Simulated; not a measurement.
**C3H2ClF (SMILES FC1=CC1Cl): B2PLYP/def2-SVP**

Aim: the vertical singlet–triplet gap of C3H2ClF at B2PLYP/def2-SVP, from 2 runs. 

The results are computed with an electronic-structure code.

70 further runs of the same task are left out: 70 set aside as unsound or not needed. Runs told in other sessions of the task aren't counted.

## Step 1: The molecule

C3H2ClF: 7 atoms, total charge 0, spin state singlet. As SMILES, `FC1=CC1Cl`. Geometry: relaxed at PBE0-D4/def2-TZVP.

Bond lengths: F1–C2 1.299 Å, C2–C3 1.288 Å, C2–C4 1.439 Å, C3–C4 1.503 Å, C4–Cl5 1.797 Å, C3–H6 1.075 Å, C4–H7 1.086 Å. Some angles: F1–C2–C3 149.0°, F1–C2–C4 144.3°, C3–C2–C4 66.6°, C2–C3–C4 61.5°, C2–C4–C3 51.9°, C2–C4–Cl5 120.4°, C3–C4–Cl5 119.9°, C2–C3–H6 154.3°, C4–C3–H6 144.1°, C2–C4–H7 124.6°.

## Step 2: The energy at B2PLYP/def2-SVP

The input, job.yaml:

```yaml
crystal:
  periodic: [false, false, false]
  atoms:
    - symbol: F
      position_ang: [0.416000, -2.094500, -0.334400]
    - symbol: C
      position_ang: [0.254800, -0.851400, 0.006900]
    - symbol: C
      position_ang: [0.154700, 0.033300, 0.937200]
    - symbol: C
      position_ang: [0.000700, 0.474100, -0.491600]
    - symbol: Cl
      position_ang: [-1.623600, 0.912000, -1.122900]
    - symbol: H
      position_ang: [0.123900, 0.365700, 1.959300]
    - symbol: H
      position_ang: [0.734800, 1.092800, -1.000200]
basis:
  gaussian: {orbitals: def2-SVP}
hamiltonian: {xc: {name: B2PLYP}}
correlation: {frozen_orbitals: {C: 1, Cl: 5, F: 1, H: 0}}
accuracy: high
output: {orbitals: {seedname: orbitals}}
```

Started as:

```bash
$ dft run job.yaml --threads 1 --pin off --max-ram 2610MiB --events-out events.jsonl --progress --plain --runs-dir runs
```

The program printed:

```text
Warning: RAYON_NUM_THREADS=1 ignored (pool sized by the plan → 1); use --threads N
Functional definition: B2PLYP
  name "B2PLYP"
  parameter a = 0.53
  parameter c = 0.27
  exchange = (1 - a)*b88_x + a*exact_x
  correlation = (1 - c)*lyp_c + c*(mp2_os + mp2_ss)
1846 factors; integrals over basis functions are off by at most 3.8e-9 eV
mean field evaluation 1: about -18353.5582 eV, gradient 2.8e1 eV
mean field evaluation 2: about -18354.0905 eV, gradient 2.8e1 eV
mean field evaluation 4: about -18355.7978 eV, gradient 4.9e0 eV
mean field evaluation 8: about -18355.8631 eV, gradient 7.7e-2 eV
mean field evaluation 16: about -18355.8632 eV, gradient 3.9e-5 eV
mean field -18355.86317065 eV, -674.5655294703 hartree, gradient 6.5e-8 eV, S^2 0.000000; 0 other end points of the search recorded, 0 dependent functions left out
9 core orbitals not correlated: weight in the atoms' cores, before any rotation towards them, 1.000 or more for the frozen orbitals, at most 0.000 for the correlated occupied ones
reference -18355.86319068 eV, -674.5655302067 hartree; 14, 14 occupied and 61, 61 virtual orbitals, 1846 factors
second order -23.47992061 eV of doubles, -0.00000000 eV of singles
Total energy: -18362.20276925 eV, -674.7985054218 hartree
```

Run time: 5.1 s. Hardware: 1 thread of Intel Xeon 6975P-C (Granite Rapids), shared host; peak memory 0.28 GiB.

## Step 3: The triplet at the same level

The input, input.yaml:

```yaml
basis:
  gaussian:
    orbitals: def2-SVP
crystal:
  periodic: [false, false, false]
  atoms:
    - {symbol: F, position_ang: [0.416000, -2.094500, -0.334400]}
    - {symbol: C, position_ang: [0.254800, -0.851400, 0.006900]}
    - {symbol: C, position_ang: [0.154700, 0.033300, 0.937200]}
    - {symbol: C, position_ang: [0.000700, 0.474100, -0.491600]}
    - {symbol: Cl, position_ang: [-1.623600, 0.912000, -1.122900]}
    - {symbol: H, position_ang: [0.123900, 0.365700, 1.959300]}
    - {symbol: H, position_ang: [0.734800, 1.092800, -1.000200]}
magnetization:
  spin_polarized: true
  initial_magnetization: 2
correlation:
  frozen_orbitals: {C: 1, Cl: 5, F: 1, H: 0}
output: {orbitals: {seedname: orbitals}}
accuracy: high
hamiltonian:
  xc: {name: B2PLYP}
```

Started as:

```bash
$ dft run input.yaml --threads 1 --pin off --max-ram 2610MiB --events-out events.jsonl --progress --plain --runs-dir runs
```

The program printed, shortened:

```text
Warning: RAYON_NUM_THREADS=1 ignored (pool sized by the plan → 1); use --threads N
[... 2 set-up lines as earlier in the session ...]
[...]
1846 factors; integrals over basis functions are off by at most 3.8e-9 eV
[...]
mean field -18351.18775304 eV, -674.3937110424 hartree, gradient 8.4e-8 eV, S^2 2.017470; 2 other end points of the search recorded, 0 dependent functions left out
9 core orbitals not correlated: weight in the atoms' cores, before any rotation towards them, 1.000 or more for the frozen orbitals, at most 0.000 for the correlated occupied ones
reference -18351.18777314 eV, -674.3937117812 hartree; 15, 13 occupied and 60, 62 virtual orbitals, 1846 factors
second order -21.91974463 eV of doubles, -0.00000000 eV of singles
Total energy: -18357.10610419 eV, -674.6112064357 hartree
```

It took 9.3 s on 1 thread of Intel Xeon 6975P-C (Granite Rapids), shared host; peak memory 0.42 GiB.

## Step 4: Summary of results

At B2PLYP/def2-SVP, 9 core orbitals frozen:

| quantity | value |
| --- | --- |
| singlet: total energy | -674.79851 Eh |
| singlet: HOMO energy (SCF part's orbitals) | -9.05 eV |
| singlet: LUMO energy (SCF part's orbitals) | 1.64 eV |
| singlet: HOMO–LUMO gap (SCF part's orbitals) | 10.69 eV |
| triplet: total energy | -674.61121 Eh |
| triplet: HOMO energy (SCF part's orbitals) (highest over α and β) | -4.53 eV |
| triplet: LUMO energy (SCF part's orbitals) (lowest over α and β) | -3.01 eV |
| triplet: ⟨S²⟩ | 2.017 |
| vertical energy of the triplet above the singlet | 5.097 eV |

At this shape the triplet lies 5.10 eV (118 kcal/mol) above the singlet.
